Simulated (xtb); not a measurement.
xtb input (GFN2-xTB):

```bash
xtb mol.xyz --gfn 2 --sp --chrg 1 --uhf 1
```
mol.xyz:
```
3

S      0.00079836     0.00101417     0.10422964
H     -0.00010930     0.98195700    -0.84351873
H     -0.01266448    -0.99818372    -0.82415549
```

End of the output:

```
         :::::::::::::::::::::::::::::::::::::::::::::::::::::
         ::                     SUMMARY                     ::
         :::::::::::::::::::::::::::::::::::::::::::::::::::::
         :: total energy              -3.705157777814 Eh    ::
         :: gradient norm              0.000607873117 Eh/a0 ::
         :: HOMO-LUMO gap              6.483616915639 eV    ::
         ::.................................................::
         :: SCC energy                -3.719773085141 Eh    ::
         :: -> isotropic ES            0.142784835023 Eh    ::
         :: -> anisotropic ES         -0.003224287275 Eh    ::
         :: -> anisotropic XC          0.004226387243 Eh    ::
         :: -> dispersion             -0.000256892087 Eh    ::
         :: repulsion energy           0.014615307328 Eh    ::
         :: add. restraining           0.000000000000 Eh    ::
         :: total charge               1.000000000000 e     ::
         :::::::::::::::::::::::::::::::::::::::::::::::::::::

           -------------------------------------------------
          |                Property Printout                |
           -------------------------------------------------

    * Orbital Energies and Occupations

         #    Occupation            Energy/Eh            Energy/eV
      -------------------------------------------------------------
         1        2.0000           -1.0324367             -28.0940
         2        2.0000           -0.7775070             -21.1570
         3        2.0000           -0.7634376             -20.7742
         4        1.0000           -0.7038644             -19.1531 (HOMO)
         5                         -0.4655959             -12.6695 (LUMO)
         6                         -0.4106464             -11.1743
         7                         -0.3022198              -8.2238
         8                         -0.2990683              -8.1381
         9                         -0.2870389              -7.8107
        10                         -0.0391633              -1.0657
        11                          0.2678789               7.2894
      -------------------------------------------------------------
                  HL-Gap            0.2382685 Eh            6.4836 eV
             Fermi-level           -0.6591906 Eh          -17.9375 eV

     #   Z          covCN         q      C6AA      α(0)
     1  16 S        1.841     0.520   121.629    18.562
     2   1 H        0.920     0.240     0.918     1.498
     3   1 H        0.920     0.240     0.918     1.498

 Mol. C6AA /au·bohr⁶  :        167.485222
 Mol. C8AA /au·bohr⁸  :       7029.750707
 Mol. α(0) /au        :         21.558517

Wiberg/Mayer (AO) data.
largest (>0.10) Wiberg bond orders for each atom

 ---------------------------------------------------------------------------
Note: The following floating-point exceptions are signalling: IEEE_DENORMAL
normal termination of xtb
     #   Z sym  total        # sym  WBO       # sym  WBO       # sym  WBO
 ---------------------------------------------------------------------------
     1  16 S    1.881 --     2 H    0.940     3 H    0.940
     2   1 H    0.942 --     1 S    0.940
     3   1 H    0.942 --     1 S    0.940
 ---------------------------------------------------------------------------

Topologies differ in total number of bonds
Writing topology from bond orders to xtbtopo.mol

molecular dipole:
                 x           y           z       tot (Debye)
 q only:       -0.005      -0.006      -0.654
   full:       -0.006      -0.007      -0.754       1.916
molecular quadrupole (traceless):
                xx          xy          yy          xz          yz          zz
 q only:       -1.446       0.016       1.074       0.014      -0.007       0.372
  q+dip:       -1.846       0.020       1.358       0.018      -0.009       0.488
   full:       -1.324       0.016       1.177       0.011      -0.010       0.148

           -------------------------------------------------
          | TOTAL ENERGY               -3.705157777814 Eh   |
          | GRADIENT NORM               0.000607873117 Eh/α |
          | HOMO-LUMO GAP               6.483616915639 eV   |
           -------------------------------------------------

------------------------------------------------------------------------
------------------------------------------------------------------------
 total:
 SCF:
```
